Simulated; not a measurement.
The input, for the program:

```yaml
crystal:
  periodic: [false, false, false]
  atoms:
    - {symbol: Ge, position_ang: [0.000000, -0.000192, 0.684765]}
    - {symbol: Al, position_ang: [0.000000, -0.000066, -1.793948]}
    - {symbol: H, position_ang: [0.000000, 1.407934, 1.309699]}
    - {symbol: H, position_ang: [1.232737, -0.739842, 1.245836]}
    - {symbol: H, position_ang: [-1.232737, -0.739842, 1.245836]}
    - {symbol: H, position_ang: [0.000000, 1.357084, -2.617977]}
    - {symbol: H, position_ang: [0.000000, -1.269702, -2.510739]}
basis:
  gaussian: {orbitals: cc-pVDZ}
correlation: {active_space: {ras: {orbitals: [6, 0, 45], electrons: 12, max_holes: 2, max_particles: 2}, fixed_orbitals: true}}
accuracy: high
output: {forces: true}
```

```sh
$ dft run in.yaml --threads 1 --pin off --events-out ev --progress --plain --max-ram 2393MiB
```

Output:

```
1585 factors; integrals over basis functions are off by at most 4.4e-9 eV
mean field evaluation 1: about -63133.2444 eV, gradient 1.1e1 eV
mean field evaluation 2: about -63133.2532 eV, gradient 1.1e1 eV
mean field evaluation 4: about -63134.0437 eV, gradient 4.5e-1 eV
mean field evaluation 8: about -63134.0449 eV, gradient 1.7e-4 eV
mean field -63134.04492040 eV, -2320.1333570321 hartree, gradient 1.1e-8 eV, S^2 0.000000; 0 other end points of the search recorded, 0 dependent functions left out
reference -63134.04492040 eV, -2320.1333570321 hartree; 25, 25 occupied and 45, 45 virtual orbitals, 1585 factors
state -63139.38001141 eV, -2320.3294180106 hartree
the calculation of the forces begins
Total energy: -63139.38001141 eV, -2320.3294180106 hartree
Atom 0 at     0.000000    -0.000192     0.684765 Å, force     0.000000     0.026258     0.233563 eV/Å
Atom 1 at     0.000000    -0.000066    -1.793948 Å, force    -0.000000     1.916918     0.776229 eV/Å
Atom 2 at     0.000000     1.407934     1.309699 Å, force     0.000000     0.060007     0.031901 eV/Å
Atom 3 at     1.232737    -0.739842     1.245836 Å, force     0.061186    -0.034528     0.028570 eV/Å
Atom 4 at    -1.232737    -0.739842     1.245836 Å, force    -0.061186    -0.034528     0.028570 eV/Å
Atom 5 at     0.000000     1.357084    -2.617977 Å, force    -0.000000     0.012620     0.010921 eV/Å
Atom 6 at     0.000000    -1.269702    -2.510739 Å, force     0.000000    -1.946747    -1.109753 eV/Å
Dipole moment:    -0.000000    -0.030251    -0.142948 e Å
```

Natural occupations: 1.9770 1.9710 1.9666 1.9641 1.9638 1.9563 0.0223 0.0221 0.0211 0.0174 0.0124 0.0114 0.0097 0.0085 0.0072 0.0071 0.0061 0.0060 0.0057 0.0055 0.0051 0.0043 0.0036 0.0033.

Forces (eV/Å):
```
Ge   0.000  0.026  0.234
Al   0.000  1.917  0.776
H    0.000  0.060  0.032
H    0.061 -0.035  0.029
H   -0.061 -0.035  0.029
H    0.000  0.013  0.011
H    0.000 -1.947 -1.110
```

Ran on 1 thread of Arm Neoverse V2, shared host: 9.5 s wall, 0.33 GiB peak host memory.
